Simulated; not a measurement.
**Nudged elastic band run: CH9PSi**

input.yaml

```yaml
crystal:
  periodic: [false, false, false]
  atoms:
    - { symbol: Si, position_ang: [0.811781, -0.204113, 0.087443] }
    - { symbol: C, position_ang: [0.924896, -0.159446, 1.971995] }
    - { symbol: H, position_ang: [-0.049281, -0.363265, 2.429604] }
    - { symbol: H, position_ang: [1.632789, -0.910299, 2.339472] }
    - { symbol: H, position_ang: [1.26328, 0.821782, 2.322339] }
    - { symbol: H, position_ang: [2.138224, 0.068323, -0.532306] }
    - { symbol: H, position_ang: [-0.1476, 0.821581, -0.408654] }
    - { symbol: H, position_ang: [0.342687, -1.536613, -0.385312] }
    - { symbol: P, position_ang: [-4.330901, 0.915985, 1.208062] }
    - { symbol: H, position_ang: [-3.788876, -0.086955, 0.352945] }
    - { symbol: H, position_ang: [-4.887653, -0.033246, 2.115267] }
    - { symbol: H, position_ang: [-3.125446, 1.049265, 1.956548] }
basis:
  gaussian: { orbitals: "6-31G*" }
hamiltonian:
  xc: b3lyp
neb:
  order_check: false
  images: 6
  f_tol: 0.05
  max_iterations: 60
  climbing: false
  final_atoms:
    - { symbol: Si, position_ang: [-0.92303764, 0.01645067, -1.08617388] }
    - { symbol: C, position_ang: [0.45475789, -0.01902691, 3.61787993] }
    - { symbol: H, position_ang: [0.92580888, -0.27473966, 4.57054921] }
    - { symbol: H, position_ang: [0.76356483, -0.73987643, 2.8557317] }
    - { symbol: H, position_ang: [0.76346871, 0.98547829, 3.31727817] }
    - { symbol: H, position_ang: [0.24574038, 0.72891803, -0.50712623] }
    - { symbol: H, position_ang: [-0.98464382, 0.30592149, -2.54298825] }
    - { symbol: H, position_ang: [-0.73547866, -1.44765196, -0.89645655] }
    - { symbol: P, position_ang: [-2.8104435, 0.84930041, -0.11863506] }
    - { symbol: H, position_ang: [-3.67241035, -0.17060729, -0.6172633] }
    - { symbol: H, position_ang: [-2.61126378, 0.19754623, 1.13316976] }
    - { symbol: H, position_ang: [-0.63216295, -0.04871388, 3.73143752] }
  initial_path:
    images:
      - { positions_ang: [[0.811781, -0.204113, 0.087443], [0.924896, -0.159446, 1.971995], [-0.049281, -0.363265, 2.429604], [1.632789, -0.910299, 2.339472], [1.26328, 0.821782, 2.322339], [2.138224, 0.068323, -0.532306], [-0.1476, 0.821581, -0.408654], [0.342687, -1.536613, -0.385312], [-4.330901, 0.915985, 1.208062], [-3.788876, -0.086955, 0.352945], [-4.887653, -0.033246, 2.115267], [-3.125446, 1.049265, 1.956548]] }
      - { positions_ang: [[0.579739, -0.15633322, 0.06286123], [0.66045913, -0.10942191, 2.04307797], [-0.32216098, -0.33695864, 2.47773322], [1.38263558, -0.84929655, 2.41629147], [0.97236458, 0.88447134, 2.39228462], [1.92055058, 0.02966921, -0.51851908], [-0.29738858, 0.91594395, -0.43850766], [0.04362512, -1.44902777, -0.4057306], [-3.75315183, 0.78001446, 1.08349009], [-3.62875892, -0.16143483, 0.26075456], [-4.18330771, 0.01203858, 2.12578545], [-2.59070596, 0.82333437, 1.95788172]] }
      - { positions_ang: [[0.34769701, -0.10855344, 0.03827946], [0.39602225, -0.05939781, 2.11416095], [-0.59504097, -0.31065228, 2.52586244], [1.13248216, -0.7882941, 2.49311093], [0.68144915, 0.94716069, 2.46223025], [1.70287715, -0.00898458, -0.50473215], [-0.44717717, 1.0103069, -0.46836132], [-0.25543676, -1.36144254, -0.4261492], [-3.17540266, 0.64404392, 0.95891819], [-3.46864183, -0.23591465, 0.16856412], [-3.47896242, 0.05732317, 2.13630389], [-2.05596592, 0.59740373, 1.95921545]] }
      - { positions_ang: [[0.11565501, -0.06077366, 0.01369769], [0.13158538, -0.00937372, 2.18524392], [-0.86792095, -0.28434592, 2.57399167], [0.88232875, -0.72729165, 2.5699304], [0.39053373, 1.00985003, 2.53217587], [1.48520373, -0.04763837, -0.49094523], [-0.59696575, 1.10466985, -0.49821499], [-0.55449864, -1.27385732, -0.4465678], [-2.59765349, 0.50807338, 0.83434628], [-3.30852475, -0.31039448, 0.07637368], [-2.77461712, 0.10260775, 2.14682234], [-1.52122588, 0.3714731, 1.96054917]] }
      - { positions_ang: [[-0.13217622, -0.02926456, -0.15396186], [0.06442279, 0.01068615, 2.42037034], [-0.7286224, -0.27169945, 2.87984098], [0.75815386, -0.70294557, 2.64368178], [0.31913212, 1.03323521, 2.67431004], [1.21484892, 0.04673235, -0.48734812], [-0.71654344, 1.03100421, -0.80311988], [-0.70852231, -1.2611486, -0.51958845], [-2.38044528, 0.49854701, 0.64481813], [-3.2918868, -0.3223448, -0.0622275], [-2.44941866, 0.13557807, 2.00652273], [-1.16504258, 0.21461898, 2.21410481]] }
      - { positions_ang: [[-0.39579669, -0.01402615, -0.4646992], [0.19453449, 0.0007818, 2.8195402], [-0.17714531, -0.27271285, 3.44341039], [0.75995752, -0.71525586, 2.71436509], [0.46724432, 1.01731624, 2.88863275], [0.89181274, 0.27412757, -0.49394082], [-0.80591023, 0.78930997, -1.383076], [-0.71750776, -1.32331638, -0.64521115], [-2.52377802, 0.61546481, 0.39033373], [-3.41872799, -0.27176563, -0.24723943], [-2.50336703, 0.15623412, 1.71540507], [-0.98741604, 0.12684136, 2.71988238]] }
      - { positions_ang: [[-0.65941716, 0.00121226, -0.77543654], [0.32464619, -0.00912256, 3.21871006], [0.37433179, -0.27372626, 4.0069798], [0.76176118, -0.72756614, 2.7850484], [0.61535651, 1.00139727, 3.10295546], [0.56877656, 0.5015228, -0.50053352], [-0.89527703, 0.54761573, -1.96303213], [-0.72649321, -1.38548417, -0.77083385], [-2.66711076, 0.73238261, 0.13584933], [-3.54556917, -0.22118646, -0.43225137], [-2.5573154, 0.17689017, 1.42428742], [-0.80978949, 0.03906374, 3.22565995]] }
      - { positions_ang: [[-0.92303764, 0.01645067, -1.08617388], [0.45475789, -0.01902691, 3.61787993], [0.92580888, -0.27473966, 4.57054921], [0.76356483, -0.73987643, 2.8557317], [0.76346871, 0.98547829, 3.31727817], [0.24574038, 0.72891803, -0.50712623], [-0.98464382, 0.30592149, -2.54298825], [-0.73547866, -1.44765196, -0.89645655], [-2.8104435, 0.84930041, -0.11863506], [-3.67241035, -0.17060729, -0.6172633], [-2.61126378, 0.19754623, 1.13316976], [-0.63216295, -0.04871388, 3.73143752]] }
```

Run as:

```bash
$ dft run input.yaml --threads 1 --pin off --max-ram 2048MiB --backend cpu --events-out ev --progress --plain --runs-dir out
```

Output, in part (warnings, iteration lines, the closing report on the highest movable image, with atoms numbered from 0):

```
NEB end point (image 0): max|allowed force component| = 2.807e-2 eV/Å (the criterion of neb.relax_end_points is 1.000e-2)
NEB end point (image 7): max|allowed force component| = 9.641e-3 eV/Å (the criterion of neb.relax_end_points is 1.000e-2)
NEB iter   1: max|band force component| = 2.626e1 eV/Å  barrier→ = 8.4996 eV  barrier← = 8.8251 eV  Δτ_max = 0.2000 Å  (193 SCF iters)
NEB iter   2: max|band force component| = 4.560e0 eV/Å  barrier→ = 5.4546 eV  barrier← = 5.7801 eV  Δτ_max = 0.2000 Å  (157 SCF iters)
NEB iter   3: max|band force component| = 2.643e0 eV/Å  barrier→ = 3.9488 eV  barrier← = 4.2743 eV  Δτ_max = 0.1990 Å  (157 SCF iters)
NEB iter   4: max|band force component| = 2.703e0 eV/Å  barrier→ = 2.3095 eV  barrier← = 2.6350 eV  Δτ_max = 0.1001 Å  (159 SCF iters)
NEB iter   5: max|band force component| = 1.793e0 eV/Å  barrier→ = 2.2437 eV  barrier← = 2.5692 eV  Δτ_max = 0.1008 Å  (155 SCF iters)
NEB iter   6: max|band force component| = 5.262e-1 eV/Å  barrier→ = 2.2589 eV  barrier← = 2.5844 eV  Δτ_max = 0.1989 Å  (152 SCF iters)
NEB iter   7: max|band force component| = 3.445e-1 eV/Å  barrier→ = 2.2279 eV  barrier← = 2.5534 eV  Δτ_max = 0.2000 Å  (160 SCF iters)
NEB iter   8: max|band force component| = 8.360e-1 eV/Å  barrier→ = 2.2655 eV  barrier← = 2.5910 eV  Δτ_max = 0.1003 Å  (151 SCF iters)
NEB iter   9: max|band force component| = 3.325e-1 eV/Å  barrier→ = 2.2190 eV  barrier← = 2.5444 eV  Δτ_max = 0.2000 Å  (149 SCF iters)
NEB iter  10: max|band force component| = 3.988e-1 eV/Å  barrier→ = 2.3187 eV  barrier← = 2.6442 eV  Δτ_max = 0.1004 Å  (153 SCF iters)
NEB iter  11: max|band force component| = 4.175e-1 eV/Å  barrier→ = 2.2951 eV  barrier← = 2.6206 eV  Δτ_max = 0.0500 Å  (156 SCF iters)
NEB iter  12: max|band force component| = 2.009e-1 eV/Å  barrier→ = 2.2948 eV  barrier← = 2.6202 eV  Δτ_max = 0.0995 Å  (152 SCF iters)
NEB iter  13: max|band force component| = 1.982e-1 eV/Å  barrier→ = 2.1951 eV  barrier← = 2.5206 eV  Δτ_max = 0.1002 Å  (155 SCF iters)
NEB iter  14: max|band force component| = 1.922e-1 eV/Å  barrier→ = 2.0779 eV  barrier← = 2.4034 eV  Δτ_max = 0.0997 Å  (157 SCF iters)
NEB iter  15: max|band force component| = 1.498e-1 eV/Å  barrier→ = 1.9707 eV  barrier← = 2.2962 eV  Δτ_max = 0.0997 Å  (158 SCF iters)
NEB iter  16: max|band force component| = 1.058e-1 eV/Å  barrier→ = 1.8360 eV  barrier← = 2.1615 eV  Δτ_max = 0.0994 Å  (157 SCF iters)
NEB iter  17: max|band force component| = 6.385e-2 eV/Å  barrier→ = 1.7242 eV  barrier← = 2.0497 eV  Δτ_max = 0.0994 Å  (155 SCF iters)
NEB iter  18: max|band force component| = 9.012e-2 eV/Å  barrier→ = 1.6029 eV  barrier← = 1.9284 eV  Δτ_max = 0.0498 Å  (155 SCF iters)
NEB iter  19: max|band force component| = 7.391e-2 eV/Å  barrier→ = 1.5780 eV  barrier← = 1.9035 eV  Δτ_max = 0.0499 Å  (157 SCF iters)
NEB iter  20: max|band force component| = 6.988e-2 eV/Å  barrier→ = 1.5539 eV  barrier← = 1.8794 eV  Δτ_max = 0.0250 Å  (157 SCF iters)
NEB iter  21: max|band force component| = 6.628e-2 eV/Å  barrier→ = 1.5648 eV  barrier← = 1.8903 eV  Δτ_max = 0.0125 Å  (150 SCF iters)
NEB iter  22: max|band force component| = 5.232e-2 eV/Å  barrier→ = 1.5767 eV  barrier← = 1.9022 eV  Δτ_max = 0.0125 Å  (124 SCF iters)
NEB iter  23: max|band force component| = 5.359e-2 eV/Å  barrier→ = 1.5892 eV  barrier← = 1.9147 eV  Δτ_max = 0.0125 Å  (122 SCF iters)
NEB iter  24: max|band force component| = 6.156e-2 eV/Å  barrier→ = 1.6071 eV  barrier← = 1.9326 eV  Δτ_max = 0.0125 Å  (122 SCF iters)
NEB iter  25: max|band force component| = 5.393e-2 eV/Å  barrier→ = 1.6290 eV  barrier← = 1.9545 eV  Δτ_max = 0.0125 Å  (123 SCF iters)
NEB iter  26: max|band force component| = 5.878e-2 eV/Å  barrier→ = 1.6523 eV  barrier← = 1.9778 eV  Δτ_max = 0.0125 Å  (123 SCF iters)
NEB iter  27: max|band force component| = 5.981e-2 eV/Å  barrier→ = 1.6737 eV  barrier← = 1.9992 eV  Δτ_max = 0.0125 Å  (122 SCF iters)
NEB iter  28: max|band force component| = 4.925e-2 eV/Å  barrier→ = 1.6983 eV  barrier← = 2.0238 eV  Δτ_max = 0.0000 Å  (267 SCF iters)
Total energy: -18348.33082080 eV, -674.2887207190 hartree
Atom 0 at     0.009733    -0.072496     0.188468 Å, force     0.716082    -0.266438     0.388524 eV/Å
Atom 1 at     0.206342    -0.211115     2.182432 Å, force     0.250811    -0.063281    -0.419994 eV/Å
Atom 2 at    -0.557932    -0.494835     2.928483 Å, force    -0.134921     0.022471    -0.688579 eV/Å
Atom 3 at     0.942642    -1.018735     2.201317 Å, force     0.343078    -0.042207     0.168444 eV/Å
Atom 4 at     0.681390     0.700822     2.567439 Å, force    -0.003672    -0.024391    -0.186274 eV/Å
Atom 5 at     1.119453     0.868179    -0.042812 Å, force     0.540824    -0.093039    -0.241428 eV/Å
Atom 6 at    -0.947895     0.389817    -0.902471 Å, force     0.004626    -0.011544     0.853429 eV/Å
Atom 7 at     0.197177    -1.479618    -0.218700 Å, force     0.349404    -0.218327    -0.166203 eV/Å
Atom 8 at    -2.769143     0.978074     0.926491 Å, force    -0.369373     0.086181     0.394816 eV/Å
Atom 9 at    -3.144614    -0.126425     0.100695 Å, force     0.102756     0.034374     0.203816 eV/Å
Atom 10 at    -3.398929     0.468650     2.082940 Å, force    -0.624656     0.047109     0.196638 eV/Å
Atom 11 at    -1.554325     0.380681     1.443122 Å, force    -1.174959     0.529093    -0.503188 eV/Å
Dipole moment:     0.016019    -0.185621     0.216451 e Å
```

The forces met the threshold. Neighbouring images differ by up to 1.6 eV, so the band resolves the path poorly. No image climbed, so the highest image needn't sit at the top of the path. The orbitals stay closed-shell, which can raise the energy where a bond breaks towards radicals; this wasn't checked here.

Final band (atoms are numbered from 1 in the order of the input):

```tsv
image	path coordinate (Å)	energy (eV)	Si1–C2 (Å)	P9–H12 (Å)	Si1–P9 (Å)
0	0.00	0.00	1.89	1.43	5.38
1	1.45	0.00	1.89	1.42	4.79
2	2.91	0.15	1.90	1.42	3.98
3	4.36	1.70	2.01	1.45	3.06
4	5.81	1.38	2.63	2.31	2.47
5	7.27	-0.19	3.43	2.95	2.29
6	8.72	-0.32	4.21	3.84	2.28
7	10.17	-0.33	4.90	4.51	2.28
```

The run took 10 min on 1 thread of Arm Neoverse V1 (shared host), peak memory 0.14 GiB.
